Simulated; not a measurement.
Saddle point of CH2Cl2F (charge -1), singlet ([CH₂ClF ([F][CH2][Cl]) + Cl]⁻ → [CH₂ClF ([F][CH2][Cl]) + Cl]⁻; bonds formed: C2–Cl4; bonds broken: Cl1–C2), PBE0-D4/def2-TZVPD structure:

| atom | x (Å) | y (Å) | z (Å) |
| --- | --- | --- | --- |
| Cl1 | -1.4863 | -1.8025 | 0.0407 |
| C2 | 0.0149 | -0.0046 | -0.0559 |
| F3 | 0.3495 | -0.1088 | -1.3156 |
| Cl4 | 1.3450 | 1.8465 | 0.4912 |
| H5 | 0.6014 | -0.5478 | 0.6574 |
| H6 | -0.8245 | 0.6172 | 0.1822 |

Energies are electronic, without zero-point energy. Barriers and step energies count from the start structure reached by relaxing down the imaginary mode; all methods use the PBE0-D4 structures, on which another method's saddle can fall below an end. Basis: def2-TZVPPD, with def2-QZVPPD for the basis limit; cores frozen in the correlated methods. B3LYP uses VWN-RPA correlation. Extrapolation: Hartree–Fock as exp(−7.88 √X), correlation as X^−2.97.

```json
{"method": "SPW92", "barrier (kJ/mol)": "39.1", "step energy (kJ/mol)": "4.2"}
{"method": "PBE-D4", "barrier (kJ/mol)": "40.5", "step energy (kJ/mol)": "2.9"}
{"method": "BLYP-D4", "barrier (kJ/mol)": "33.1", "step energy (kJ/mol)": "2.0"}
{"method": "r2SCAN-D4", "barrier (kJ/mol)": "41.3", "step energy (kJ/mol)": "1.2"}
{"method": "B97M-V", "barrier (kJ/mol)": "?", "step energy (kJ/mol)": "-0.1"}
{"method": "PBE0-D4", "barrier (kJ/mol)": "58.1", "step energy (kJ/mol)": "2.2"}
{"method": "B3LYP-D4", "barrier (kJ/mol)": "48.9", "step energy (kJ/mol)": "1.6"}
{"method": "r2SCAN0-D4", "barrier (kJ/mol)": "?", "step energy (kJ/mol)": "0.9"}
{"method": "BHLYP-D4", "barrier (kJ/mol)": "65.5", "step energy (kJ/mol)": "0.4"}
{"method": "CAM-B3LYP-D4", "barrier (kJ/mol)": "65.0", "step energy (kJ/mol)": "1.5"}
{"method": "wB97X-V", "barrier (kJ/mol)": "72.9", "step energy (kJ/mol)": "0.6"}
{"method": "wB97M-V", "barrier (kJ/mol)": "?", "step energy (kJ/mol)": "0.2"}
{"method": "B2PLYP", "barrier (kJ/mol)": "58.9", "step energy (kJ/mol)": "1.5"}
{"method": "PBE-QIDH", "barrier (kJ/mol)": "71.0", "step energy (kJ/mol)": "1.5"}
{"method": "RPA on PBE", "barrier (kJ/mol)": "62.9", "step energy (kJ/mol)": "2.5"}
{"method": "HF", "barrier (kJ/mol)": "79.9", "step energy (kJ/mol)": "-2.4"}
{"method": "MP2", "barrier (kJ/mol)": "75.3", "step energy (kJ/mol)": "1.5"}
{"method": "CCSD", "barrier (kJ/mol)": "78.2", "step energy (kJ/mol)": "0.8"}
{"method": "CCSD(T)", "barrier (kJ/mol)": "70.6", "step energy (kJ/mol)": "1.4"}
```

(1) Fill in the withheld barriers. (Judge from chemistry; the value comes from the calculation.)

The T1 diagnostic stays at or below 0.016. The end structure is not quite a true minimum (one mode of 74i cm⁻¹).

Results:

(1) The calculation gives: r2SCAN0-D4 56.6; B97M-V 50.9; wB97M-V 66.2 kJ/mol. Each is the energy of the saddle less that of the start structure, by the same method.

For comparison, the barrier by CCSD(T) at an estimated basis limit (MP2 extrapolated from triple and quadruple zeta, plus CCSD(T) − MP2 in triple zeta) is 70.1 kJ/mol.

Labels in which every atom is bracketed show which atoms are joined, not bond orders.

For scale, one of the runs: CCSD(T)/def2-TZVPPD, 213 basis functions, launched by `dft run in.yaml --threads 4 --pin off --events-out ev --progress --plain --max-ram 9574MiB`. Time: 56 s of wall clock on 4 CPU threads of an Arm Neoverse V2; the host was shared. Peak host memory: 3 GiB.
